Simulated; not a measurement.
Energy of zinc-blende HgS (metastable phase) less that of HgS (space group No. 154), by level of theory

No measured value is used here.

```tsv
level (code)	value (meV/atom)
PBE	6
PBE-D3(BJ)	22
PBE-D4	22
rVV10	34
```

Density-functional levels without +SOC have no spin–orbit coupling. Each level is taken at its own relaxed cell. The program's density-functional and Hartree–Fock values are scalar-relativistic unless marked +SOC, with PAW data made under PBE.

The program is an electronic-structure code.
